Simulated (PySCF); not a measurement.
# One shape, several levels: [PH2]− (phosphanide)

Aim: a comparison of 3 runs (UPBE0/SBKJC, UMP2/SBKJC, CCSDT/SBKJC) of [PH2]− (phosphanide). Input form: a Python script.

The calculation is run with PySCF 2.14.0.

### Step 1. The structure to begin with

[PH2]−: 3 atoms, total charge -1, spin state singlet. As SMILES, `[PH2-]`. The P1–H2 distance was set to 3.766 Å, away from the relaxed value. At this shape the atoms don't form one bonded unit as the SMILES string has it.

Bond lengths: P1–H3 1.345 Å.

### Step 2. A single-point energy at UPBE0/SBKJC (core potential) (run 1)

mol.xyz reads:

```xyz
3

P      1.206908    -2.604399     0.388905
H      0.105590     0.990220     0.165130
H      0.103488    -3.007469    -0.266325
```

job.py reads:

```python
from pyscf import gto, dft

system = gto.M(
    atom='mol.xyz',
    basis='sbkjc',
    ecp={'P': 'sbkjc'},
    verbose=4,
    max_memory=1860,
    charge=-1,
)

mf = dft.UKS(system)
mf.xc = 'pbe0'
mf.conv_tol = 1e-10
mf.grids.level = 5
mf.kernel()
if not mf.converged:
    mf = mf.newton().run(mf.mo_coeff, mf.mo_occ)
for _ in range(3):
    mo, _, stable, _ = mf.stability(return_status=True)
    if stable:
        break
    mf.kernel(mf.make_rdm1(mo, mf.mo_occ))

etot = mf.e_tot
print('Final energy', etot)
```

On the command line:

```
OMP_NUM_THREADS=1 python job.py
```

Log:

```text
PySCF version 2.14.0

[INPUT] num. atoms = 3
[INPUT] num. electrons = 8
[INPUT] charge = -1
[INPUT] spin (= nelec alpha-beta = 2S) = 0
[INPUT] symmetry False subgroup None
[INPUT] Mole.unit = angstrom
[INPUT] Symbol           X                Y                Z      unit          X                Y                Z       unit  Magmom
[INPUT]  1 P      1.206908000000  -2.604399000000   0.388905000000 AA    2.280725577547  -4.921600829091   0.734923938474 Bohr   0.0
[INPUT]  2 H      0.105590000000   0.990220000000   0.165130000000 AA    0.199536181493   1.871244603067   0.312050474949 Bohr   0.0
[INPUT]  3 H      0.103488000000  -3.007469000000  -0.266325000000 AA    0.195563977179  -5.683292738120  -0.503281310125 Bohr   0.0

[... 113 lines left out ...]
converged SCF energy = -7.51471491292375  <S^2> = 1.1403575e-08  2S+1 = 1
[... 76 lines left out ...]
converged SCF energy = -7.54672314281214  <S^2> = 0.91159173  2S+1 = 2.1555433
[... 104 lines left out ...]
converged SCF energy = -7.54867904294047  <S^2> = 0.98914337  2S+1 = 2.2263363
[... 2 lines left out ...]
Final energy -7.548679042940469
```

It took 8.4 s on 1 thread of Intel Xeon Platinum 8488C (Sapphire Rapids), shared host; peak memory 0.28 GiB.

### Step 3. The energy at UMP2/SBKJC (core potential) (run 2)

input.py reads:

```python
from pyscf import gto, mp

mol = gto.M(
    atom='''
P      2.280726    -4.921601     0.734924
H      0.199536     1.871245     0.312050
H      0.195564    -5.683293    -0.503281
''',
    basis='sbkjc',
    max_memory=1860,
    charge=-1,
    verbose=4,
    ecp={'P': 'sbkjc'},
    unit='bohr',
)

hf = mol.UHF()
hf.conv_tol = 1e-10
hf.kernel()
if not hf.converged:
    hf = hf.newton().run(hf.mo_coeff, hf.mo_occ)
for _ in range(3):
    mo, _, stable, _ = hf.stability(return_status=True)
    if stable:
        break
    hf.kernel(hf.make_rdm1(mo, hf.mo_occ))

pt = mp.MP2(hf).run()
e_tot = pt.e_tot
print('Final energy', e_tot)
```

On the command line:

```
OMP_NUM_THREADS=1 python input.py
```

Log:

```text
PySCF version 2.14.0

[INPUT] num. atoms = 3
[INPUT] num. electrons = 8
[INPUT] charge = -1
[INPUT] spin (= nelec alpha-beta = 2S) = 0
[INPUT] symmetry False subgroup None
[INPUT] Mole.unit = bohr
[INPUT] Symbol           X                Y                Z      unit          X                Y                Z       unit  Magmom
[INPUT]  1 P      1.206908223553  -2.604399090441   0.388905032558 AA    2.280726000000  -4.921601000000   0.734924000000 Bohr   0.0
[INPUT]  2 H      0.105589903958   0.990220210048   0.165129748668 AA    0.199536000000   1.871245000000   0.312050000000 Bohr   0.0
[INPUT]  3 H      0.103488012076  -3.007469138581  -0.266324835889 AA    0.195564000000  -5.683293000000  -0.503281000000 Bohr   0.0

[... 88 lines left out ...]
converged SCF energy = -7.26101254512222  <S^2> = 1.5908164e-10  2S+1 = 1
[... 68 lines left out ...]
converged SCF energy = -7.35148641951013  <S^2> = 0.98772607  2S+1 = 2.2250628
[... 3 lines left out ...]
******** <class 'pyscf.mp.ump2.UMP2'> ********
nocc = (np.int64(4), np.int64(4)), nmo = (12, 12)
E(UMP2) = -7.38423184858733  E_corr = -0.0327454290771927
E(SCS-UMP2) = -7.3870721302623  E_corr = -0.0355857107521647
E_corr(same-spin) = -0.00427938939284594
E_corr(oppo-spin) = -0.0284660396843467
Final energy -7.3842318485873255
```

Wall time 0.93 s (1 thread of Intel Xeon Platinum 8488C (Sapphire Rapids), shared host); peak memory 0.12 GiB.

### Step 4. The energy at CCSDT/SBKJC (core potential) (run 3)

input.py reads:

```python
from pyscf import gto, cc

mol = gto.M(
    atom='''
P        1.206908      -2.604399       0.388905
H        0.105590       0.990220       0.165130
H        0.103488      -3.007469      -0.266325
''',
    max_memory=1860,
    charge=-1,
    ecp={'P': 'sbkjc'},
    basis='sbkjc',
    verbose=3,
)

mf = mol.RHF()
mf.conv_tol = 1e-10
mf.kernel()
if not mf.converged:
    mf = mf.newton().run(mf.mo_coeff, mf.mo_occ)

mycc = cc.CCSDT(mf)
mycc.kernel()
energy = mycc.e_tot
print('Final energy', energy)
```

On the command line:

```
OMP_NUM_THREADS=1 python input.py
```

Log:

```text
converged SCF energy = -7.26101254622534
_make_eris_incore_RCCSDT

WARN: A large `blksize` is being used, which may cause large memory consumption
      for storing contraction intermediates. If memory is sufficient, consider using
      `pyscf.cc.rccsdt_highm.RCCSDT` instead.

WARN: A large `blksize_oovv` is being used, which may cause large memory consumption
      for storing contraction intermediates. If memory is sufficient, consider using
      `pyscf.cc.rccsdt_highm.RCCSDT` instead.

WARN: A large `blksize_oooo` is being used, which may cause large memory consumption
      for storing contraction intermediates. If memory is sufficient, consider using
      `pyscf.cc.rccsdt_highm.RCCSDT` instead.

RCCSDT converged
E(RCCSDT) = -7.397249754581241   E_corr = -0.1362372083559003
E_corr(same-spin) = -0.00695765048492276
E_corr(oppo-spin) = -0.129279557870978
Final energy -7.3972497545812415
```

It took 0.99 s on 1 thread of Intel Xeon Platinum 8488C (Sapphire Rapids), shared host; peak memory 0.12 GiB.

### Step 5. The series

```tsv
run	level	integration grid	frozen core orbitals	follow instability	energy (Eh)	HOMO energy (eV)	LUMO energy (eV)	HOMO–LUMO gap (eV)	wall time
1	UPBE0/SBKJC (core potential)	5	–	yes	-7.548679	1.05	2.97	1.92	8.4 s
2	UMP2/SBKJC (core potential)	–	0	yes	-7.384232	-0.33	6.73	7.06	0.93 s
3	CCSDT/SBKJC (core potential)	–	0	–	-7.397250	-1.08	4.23	5.30	0.99 s
```

### Step 6. Summary of results

| quantity | value |
| --- | --- |
| run 3: total energy | -7.39725 Eh |
| run 3: HOMO energy (Hartree–Fock orbitals) | -1.08 eV |
| run 3: LUMO energy (Hartree–Fock orbitals) | 4.23 eV |
| run 3: HOMO–LUMO gap (to an unbound level, set by the basis) | 5.30 eV |
| run 3: correlation energy | -136.2 mEh |
| run 3: T1 diagnostic | 0.159 |

In run 1 the HOMO lies above zero, so the outermost electron may be held by the basis alone. In run 3 the T1 diagnostic is large, so a single reference may not serve. Spin contamination of the reference: run 1 ⟨S²⟩ = 0.99, run 2 ⟨S²⟩ = 0.99. Values this far off mean a mixture of spin states, so those rows aren't the state named. All runs together took 10 s, the longest 8.4 s.
